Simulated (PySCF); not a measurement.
Match the calculated data to a structure.

All candidates are C7H7F.

| technique | computed result |
| --- | --- |
| NMR, other nuclei | isotropic shieldings of nuclei other than C and H, by class: 437 (1 F) ppm [GIAO PBE0/pcSseg-1] |
| Rotational structure | rotational constants A, B, C: 5.018, 1.467, 1.143 GHz [GFN2-xTB] |
| 1H NMR | chemical shifts (computed TMS as zero) by class: 7.72 (2 H), 7.58 (2 H), 7.57 (1 H), 5.97 (2 H) ppm [GIAO PBE0/pcSseg-1] |
| 13C NMR | chemical shifts (computed TMS as zero) by class: 144.5 (1 C), 134.1 (2 C), 132.4 (1 C), 127.9 (2 C), 86.8 (1 C) ppm [GIAO PBE0/pcSseg-1] |
| Dipole | 1.61 D [PBE0/pcSseg-1] |

Electronic properties: PySCF, gas phase, density fitting. Levels stand in brackets. Isolated species at its GFN2-xTB geometry (one conformer only). NMR classes are plain means over equivalent atoms (diastereotopic ones count apart unless rotation or inversion swaps them), as if these changed places fast.

Question: Which candidate is it?
A. `FCc1ccccc1`
B. `F[C@H]1[C@H]2C=C[C@@H]1C=C2`
C. `C=CC1=CC=C[C@@H]1F`
D. `C#C[C@]1(CF)[C@@H]2C[C@@H]21`
E. `C=CC#C/C=C/CF`

Answer: A. It is `FCc1ccccc1`. Numbering: `[F:1][CH2:2][c:3]1[cH:4][cH:5][cH:6][cH:7][cH:8]1`. Its formula, C7H7F, gives 4 degrees of unsaturation: 1 ring and 3 π bonds in the structure found (Kekulé form). 7 carbons fall into 5 classes; from least to most shielded: substituted aromatic carbon [C3] (144.5 ppm), aromatic CH carbon [C5/C7] (134.1 ppm, 2 C), aromatic CH carbon [C6] (132.4 ppm), aromatic CH carbon [C4/C8] (127.9 ppm, 2 C), sp3 C–F carbon [C2] (86.8 ppm). Hydrogen classes from least to most shielded: 2 H on the meta carbons, C5/C7 (7.72 ppm), 2 H on the ortho carbons, C4/C8 (7.58 ppm, a mean of values up to 0.6 ppm apart in this geometry), 1 H on the para carbon, C6 (7.57 ppm), 2 H on an sp3 C–F carbon, C2 (5.97 ppm). The other shieldings belong to: 437 ppm, alkyl fluorine [F1]. The optimised geometry has point group Cs and is an asymmetric top.

The others, at the same levels:
- `C=CC#C/C=C/CF` fails: it has 7 carbon classes against 5; its computed 13C shifts are 151.3 (1 C), 137.2 (1 C), 124.9 (1 C), 117.8 (1 C), 101.1 (1 C), 98.7 (1 C), 87.7 (1 C) ppm, 1H shifts are 6.75 (1 H), 6.25 (1 H), 6.11 (1 H), 5.97 (1 H), 5.90 (1 H), 5.38 (2 H) ppm and rotational constant A is 8.482 GHz (against 5.018 GHz).
- `C#C[C@]1(CF)[C@@H]2C[C@@H]21` fails: it has 6 carbon classes against 5; its computed 13C shifts are 86.3 (1 C), 84.3 (1 C), 76.2 (1 C), 41.9 (1 C), 24.6 (1 C), 10.3 (2 C) ppm, 1H shifts are 4.89 (2 H), 2.16 (2 H), 1.33 (1 H), 1.30 (1 H), 1.27 (1 H) ppm and rotational constant A is 2.922 GHz (against 5.018 GHz).
- `F[C@H]1[C@H]2C=C[C@@H]1C=C2` fails: it has 4 carbon classes against 5; its computed 13C shifts are 149.3 (2 C), 147.7 (2 C), 119.0 (1 C), 57.6 (2 C) ppm, 1H shifts are 7.01 (2 H), 6.98 (2 H), 4.78 (1 H), 3.50 (2 H) ppm and rotational constant A is 3.493 GHz (against 5.018 GHz).
- `C=CC1=CC=C[C@@H]1F` fails: it has 7 carbon classes against 5; its computed 13C shifts are 156.6 (1 C), 143.2 (1 C), 140.9 (1 C), 138.1 (1 C), 137.5 (1 C), 124.2 (1 C), 98.9 (1 C) ppm, 1H shifts are 6.83 (1 H), 6.63 (1 H), 6.51 (1 H), 6.26 (1 H), 6.01 (1 H), 5.80 (1 H), 5.59 (1 H) ppm and rotational constant A is 3.564 GHz (against 5.018 GHz).

Each candidate is one conformer, not necessarily the lowest. Dipoles, sizes and rotational constants follow the conformer. The torsions of the flexible species, by atom-mapped SMILES:
- `[F:1][CH2:2][c:3]1[cH:4][cH:5][cH:6][cH:7][cH:8]1`: F1–C2–C3–C4 180°
- `[CH2:1]=[CH:2][C:3]#[C:4]/[CH:5]=[CH:6]/[CH2:7][F:8]`: C5–C6–C7–F8 141°
- `[CH:1]#[C:2][C@:3]1([CH2:4][F:5])[C@@H:6]2[CH2:7][C@H:8]12`: C2–C3–C4–F5 180°
- `[CH2:1]=[CH:2][C:3]1=[CH:4][CH:5]=[CH:6][C@@H:7]1[F:8]`: C1–C2–C3–C4 -178°

The conformers of `F[C@H]1[C@H]2C=C[C@@H]1C=C2` aren't listed.

Cost: 8 timed runs behind this (inputs of 15 atoms) took 22 s to 1.8 min of wall time each (median 44 s), on one thread of Arm Neoverse N1 or Arm Neoverse V2 (where recorded). Some hosts were shared, so the times are rough.
